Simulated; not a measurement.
Subject: the cohesive energy of Os (hcp, P6₃/mmc) (energy to part it into free atoms). Reaction: Os (hcp) → Os (atom). The value is per atom of the solid.

Os (hcp, P6₃/mmc), 2 atoms in the cell; spin state with PBE: run without spin, k-point mesh 30×30×14 on the run's own vectors.
```yaml
crystal:
  lattice:
    - [2.75463, 0.00000, 0.00000]
    - [-1.37731, 2.38558, 0.00000]
    - [0.00000, 0.00000, 4.34705]
  atoms:
    - { symbol: Os, position: [0.33333, 0.66667, 0.75000] }
    - { symbol: Os, position: [0.66667, 0.33333, 0.25000] }
```

An isolated Os atom (quintet) in a box of 11 × 11 × 12 Å.

Plane-wave PAW calculations with the program, its PAW set soft_1, cutoff 500 eV. The structures are at rest with PBE; other levels are single points on them. Neutral cells; Fermi-Dirac smearing of at most 0.10 eV in the solids, energies taken to zero width. The lattices are those relaxed with PBE, so at other levels the solids can be strained. A dispersion term (D3(BJ), or D4 for r2SCAN) was computed beside these levels and is taken off wherever the name lacks it. No zero-point or thermal terms. The runs are scalar-relativistic, without spin-orbit coupling.

**Question.** Predict the value from r2SCAN.

**Answer.** 8.11 eV/atom, for Os (hcp) → Os (atom).
